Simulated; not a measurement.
NiS in space group R3m (No. 160; Ni on 9b, S on 9b), plane-wave PAW PBEsol, all energies at zero smearing, with the estimated change up to a 700 eV cutoff added, with one set of potentials and settings (totals compare only within such a set). Cell of 6 atoms (3 Ni, 3 S): -20072.429 eV.

```tsv
element	reference phase	E (eV/atom)
Ni	Fm-3m, 1 atoms in the cell, spin-polarised	-5804.9762
S	Fddd, 32 atoms in the cell	-884.8920
```

Formation energy per atom, worked out: (-20072.429 − 3×(-5804.9762) − 3×(-884.8920))/6 = -0.471 eV/atom (-45 kJ per mol of atoms), at 0 K, without zero-point energy or fitted corrections.

Measured, for comparison: ΔH_f (eV/atom) -0.46 [room temperature; 298 K; as given in McBride, Gordon, Reno, NASA TM-4513 (1993)] against -0.47. The calculation is for a static lattice.

The first step of the workflow began from a Materials Project structure, measured or hypothetical; the Crystallography Open Database files this formula in space group No. 160, but the cells were not matched. Its standing as an ambient phase is unchecked. The cell was relaxed with PBEsol under the symmetry of its start; whether a distortion lowers the energy is not shown. No spin polarisation was allowed. The references are the lowest solids computed at this level, not always the standard phases.

Potentials: the later of the program's two PAW sets.
